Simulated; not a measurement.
Ideal-gas functions of C2H3ClF2O, SMILES `FCOC(F)Cl` at 298.15 K and 1 bar, from a frequency run at PBE0-D4/def2-TZVP.

Molar mass 116.49 g/mol, point group C1 (symmetry number 1), electronic degeneracy 1, moments of inertia 89.275, 316.769, 363.505 u Å². Harmonic wavenumbers (cm⁻¹, unscaled): 49, 118, 248, 327, 415, 539, 640, 870, 1039, 1058, 1082, 1150, 1205, 1295, 1343, 1371, 1446, 1524, 3074, 3118, 3159.

Use S(trans) = R[1.5 ln M + 2.5 ln T − 1.1517]; rotational temperatures θ = 24.2544 K / I; S(rot) = R[ln(√π/σ · √(T³/θAθBθC)) + 1.5]; for each mode x = 1.438777 ν̃/T, S = R[x/(eˣ − 1) − ln(1 − e⁻ˣ)] and H = RT x/(eˣ − 1); 1 cm⁻¹ = 0.0119627 kJ/mol; R = 8.31446 J/(mol·K).

Task: By hand: the entropy, in J/(mol·K).

Result: Translation 168.2. Rotation: θ = 0.2717, 0.0766, 0.0667 K, giving 115.6. Vibration, mode by mode: 20.32, 13.11, 7.30, 5.33, 3.80, 2.37, 1.61, 0.66, 0.33, 0.31, 0.28, 0.21, 0.17, 0.12, 0.10, 0.08, 0.06, 0.04, 0.00, 0.00, 0.00, in all 56.2. Electronic 0.0. Sum 340.0 J/(mol·K).

Task: By hand: H − E and G − E in kJ/mol, counted from the electronic energy.

Result: Zero-point energy ½ × 25070 × 0.0119627 = 150.0; thermal vibration 8.6; translation, rotation and pV give 4 RT = 9.9. H − E = 168.5 kJ/mol, and G − E = 168.5 − 298.15 × 340.0/1000 = 67.1 kJ/mol.

Vibration gives 17 % of the entropy, 33.4 J/(mol·K) of it from the modes under 150 cm⁻¹: soft modes count most, and the harmonic formula is weakest for them. The sum counts one conformer and one mirror image; others add a mixing term.

Wall-clock times of runs on this molecule (9 atoms): PBE0-D4/def2-TZVP relaxation, 31 s; PBE0-D4/def2-TZVP vibrational analysis, 2.5 min. They ran on 4 threads of Arm Neoverse V1. The hosts were shared, and the program was a development build.
